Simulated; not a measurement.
Input (r2SCAN/def2-TZVP):

Input:
```yaml
crystal:
  periodic: [false, false, false]
  atoms:
    - {symbol: C, position_ang: [0.05100638, -0.58378700, -0.01181402]}
    - {symbol: C, position_ang: [0.04460873, 0.71726049, 0.01788006]}
    - {symbol: H, position_ang: [-0.87346485, -1.16381706, -0.05413951]}
    - {symbol: H, position_ang: [0.97198321, -1.16021184, 0.00382948]}
    - {symbol: H, position_ang: [-0.67220906, 1.52318793, 0.01391380]}
basis:
  gaussian:
    orbitals: def2-TZVP
hamiltonian:
  xc: {name: r2SCAN}
magnetization: {spin_polarized: true, initial_magnetization: 1}
relax: {f_tol: 0.003, max_steps: 100}
```

End of the output:

```
integrals: 0.01 GiB planned
492 factors; their error is unknown
mean field: 0.20 GiB planned
mean field evaluation 32: about -2119.2823 eV, gradient 3.4e-3 eV
mean field -2119.28227285 eV, -77.8821870260 hartree, gradient 2.3e-5 eV, S^2 0.766111; 0 other end points of the search recorded, 0 dependent functions left out
the calculation of the forces begins
reference -2119.28228287 eV, -77.8821873944 hartree; 8, 7 occupied and 72, 73 virtual orbitals, 492 factors
relax step   3: F+E_penalty+E_count = -2119.28227285 eV  Δ(F+E_penalty+E_count) = -1.913e-5 eV  max|allowed force component| = 6.788e-3 eV/Å  Δτ_max = 0.0006 Å  (43 SCF iters, accepted)
these checks for a lower state are left out or cut short: starts, cluster_reference, orbital_swaps, neighbouring_geometries, increment
integrals: 0.01 GiB planned
492 factors; their error is unknown
mean field: 0.20 GiB planned
mean field -2119.28227667 eV, -77.8821871666 hartree, gradient 2.3e-5 eV, S^2 0.766120; 0 other end points of the search recorded, 0 dependent functions left out
the calculation of the forces begins
reference -2119.28228670 eV, -77.8821875350 hartree; 8, 7 occupied and 72, 73 virtual orbitals, 492 factors
relax step   4: F+E_penalty+E_count = -2119.28227667 eV  Δ(F+E_penalty+E_count) = -3.826e-6 eV  max|allowed force component| = 2.934e-3 eV/Å  Δτ_max = 0.0007 Å  (43 SCF iters, accepted)
integrals: 0.01 GiB planned
492 factors; their error is unknown
mean field: 0.20 GiB planned
mean field evaluation 64: about -2119.2823 eV, gradient 8.1e-4 eV
mean field -2119.28227667 eV, -77.8821871666 hartree, gradient 2.3e-5 eV, S^2 0.766120; 1 other end points of the search recorded, 0 dependent functions left out
the calculation of the forces begins
reference -2119.28228670 eV, -77.8821875350 hartree; 8, 7 occupied and 72, 73 virtual orbitals, 492 factors
Total energy: -2119.28228670 eV, -77.8821875350 hartree
Atom 0 at     0.050797    -0.584802    -0.011844 Å, force     0.000155     0.002934     0.000072 eV/Å
Atom 1 at     0.045764     0.718239     0.017939 Å, force     0.001131    -0.002563    -0.000023 eV/Å
Atom 2 at    -0.875179    -1.164264    -0.054204 Å, force    -0.000673    -0.000391    -0.000030 eV/Å
Atom 3 at     0.973545    -1.160291     0.003877 Å, force     0.000679    -0.000979    -0.000001 eV/Å
Atom 4 at    -0.673003     1.523751     0.013902 Å, force    -0.001293     0.000999    -0.000018 eV/Å
Dipole moment:    -0.127834    -0.065207    -0.005508 e Å
```
